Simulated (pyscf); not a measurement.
`[F][CH]([F])[O][SiH3]` → `[O]=[CH][F]` + `[F][SiH3]` (elimination; singlet surface; C–F, O–Si broken, F–Si formed). Optimised with ωB97X-D3(BJ)/def2-SVP in PySCF. Rate constants from transition-state theory at the high-pressure limit, ωB97M-D3(BJ)/def2-TZVP energies (ideal gas, 1 atm, RRHO with modes under 100 cm⁻¹ raised to 100, one conformer, R ln 2 for rigid chiral ones; no tunnelling), k in s⁻¹.

```csv
T (K),1000/T,log10 k
298,3.354,-9.20
600,1.667,1.91
900,1.111,?
1200,0.833,7.42
```

Fit an Arrhenius line to the three values, give the activation energy, and predict k at 900 K.

Least squares gives log10 k = 12.91 − 6.59 × 1000/T, so Ea = 6.59 × ln 10 × 1.987 = 30.2 kcal/mol, against an electronic barrier of 30.7. At 900 K the line gives 5.59; the computed value is 5.58 (ΔG‡ = 31.7 kcal/mol), close to the line. One saddle was located; it need not be the lowest between these sides.
